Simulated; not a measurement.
## HB–AlH, singlet: stretch scan

Starting geometry (PBE0/def2-TZVP stationary point for this spin, not checked as a minimum):

```yaml
atoms:
  - { symbol: B, position_ang: [0.0000, -0.2366, 1.4274] }
  - { symbol: Al, position_ang: [0.0000, 0.1163, -0.5970] }
  - { symbol: H, position_ang: [0.0000, 0.3668, 2.4614] }
  - { symbol: H, position_ang: [0.0000, -0.9435, -1.7892] }
```

From there H4 moves along the line of the two atoms named below, all else staying in place; atoms are numbered as listed. Energies are in kJ/mol, counted from the starting geometry at the same level.

Basis 6-31G. Correlated methods freeze the noble-gas cores. Active spaces: valence = (8e, 10o) chosen from the atoms' valence shells.

Runs in a small pair space aren't shown, since their orbitals change along the scan. The reference follows the lowest state, whose symmetry changes from A' to A'' between 3.474 and 4.362.

Full CI is exact within this basis and frozen core; it isn't the basis-set limit.

```
distance Al2-H4 (Å)  full CI  unpaired electrons (full CI)  error CASSCF (valence space)  error NEVPT2 (valence space)  error NEVPT4(SD) (valence space)  error MRCISD (valence space)  error MRCISD+Q (valence space)
              1.305     94.4                          0.36                           0.2                           0.4                               0.1                           0.0                             0.0
              1.402     40.4                          0.36                           0.3                           0.3                               0.1                           0.0                             0.0
              1.595      0.0                          0.36                           0.0                           0.0                               0.0                           0.0                             0.0
              1.724      2.3                          0.37                          -0.4                          -0.3                              -0.1                           0.0                             0.0
              1.931     29.7                          0.39                          -1.0                          -0.6                              -0.2                           0.0                             0.0
              2.204     81.6                          0.46                          -1.5                          -0.9                              -0.3                           0.0                             0.0
              2.568    145.8                          0.68                          -1.2                          -0.7                              -0.3                           0.1                             0.0
              2.887    184.8                          1.08                          -0.2                          -0.2                              -0.2                           0.1                             0.0
              3.474    216.6                          1.81                           0.6                           0.1                              -0.2                           0.0                            -0.2
              4.362    219.1                          2.20                           1.4                          -0.5                              -0.5                          -0.1                            -0.3
              5.484    219.1                          2.20                           1.4                          -0.5                              -0.5                          -0.1                            -0.3
```

Unpaired electrons are Σ n²(2−n)² over natural occupations. Errors are those of relative energies. In total energy the starting point itself misses full CI by: CASSCF (valence space) 67.1, NEVPT2 (valence space) 20.0, NEVPT4(SD) (valence space) 3.6, MRCISD (valence space) 2.1, MRCISD+Q (valence space) 0.9 kJ/mol.

Spread of the error over the points with a reference, to 5.484 Å (largest less smallest): MRCISD (valence space) 0.2, MRCISD+Q (valence space) 0.3, NEVPT4(SD) (valence space) 0.6, NEVPT2 (valence space) 1.2, CASSCF (valence space) 2.9 kJ/mol.

MRCISD+Q (valence space) stays parallel to the reference within 0.3 kJ/mol over the points shown.

Cost: 261 timed runs behind this (inputs of 4 atoms) took 0.27 s to 3.7 min of wall time each (median 5 s), on one thread of Arm Neoverse V2. Among them: PBE0/6-31G (22 runs), 0.42 to 11 s each; PBE/6-31G (11 runs), 3 to 9 s each. Launch command: `dft run in.yaml --threads 1 --pin off --events-out ev --progress --plain --max-ram 2393MiB`. The times give a sense of scale, and aren't a controlled comparison. The hosts were shared, and the program was a development build.
